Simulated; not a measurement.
Input file for the program: R-wB97X-V/def2-TZVPPD on C2H6S (SMILES CSC) with ghost functions, monomers drawn apart or pushed together. Files ending in .json are basis or fitting sets from the Basis Set Exchange.

Input:
```yaml
crystal:
  periodic: [false, false, false]
  atoms:
    - {symbol: C, position_ang: [-0.55536853, 1.59662353, 3.68379792]}
    - {symbol: S, position_ang: [0.06694589, -0.09386465, 3.51382501]}
    - {symbol: C, position_ang: [-1.45351207, -1.03658073, 3.78471193]}
    - {symbol: H, position_ang: [-0.89623261, 1.76984891, 4.70318131]}
    - {symbol: H, position_ang: [0.27623881, 2.26205278, 3.46102773]}
    - {symbol: H, position_ang: [-1.36161281, 1.77625715, 2.97535220]}
    - {symbol: H, position_ang: [-1.80628402, -0.89385746, 4.80477749]}
    - {symbol: H, position_ang: [-1.20589851, -2.08472066, 3.62955443]}
    - {symbol: H, position_ang: [-2.21752961, -0.73622570, 3.07038896]}
basis:
  gaussian:
    orbitals: def2-TZVPPD.json
    ghost_atoms:
      - {symbol: C, position_ang: [-1.51032191, 0.33004457, 0.53176612]}
      - {symbol: Ga, position_ang: [0.30996975, -0.26752885, 1.13283484]}
      - {symbol: C, position_ang: [1.81906944, 1.03865537, 0.96645145]}
      - {symbol: C, position_ang: [0.70473382, -2.23053000, 1.09050667]}
      - {symbol: H, position_ang: [-1.54571459, 0.30108304, -0.56090443]}
      - {symbol: H, position_ang: [-1.73796405, 1.35583810, 0.82954494]}
      - {symbol: H, position_ang: [-2.30959411, -0.32094290, 0.89253359]}
      - {symbol: H, position_ang: [2.17880076, 1.06063167, -0.06556738]}
      - {symbol: H, position_ang: [2.66383589, 0.76351052, 1.60108724]}
      - {symbol: H, position_ang: [1.51165169, 2.05503152, 1.22264673]}
      - {symbol: H, position_ang: [0.95315248, -2.53711066, 0.07106587]}
      - {symbol: H, position_ang: [1.55590272, -2.48567502, 1.72493533]}
      - {symbol: H, position_ang: [-0.15304974, -2.82812211, 1.40708366]}
hamiltonian:
  xc: {name: wB97X-V}
scf: {lower_state_search: off}
```

Question: What total energy does the run end on?

Answer: -477.9730 hartree.

Question: How many basis functions does it have, and what does it roughly cost on one machine?

Answer: 545 functions; around 60 core-seconds (rough).
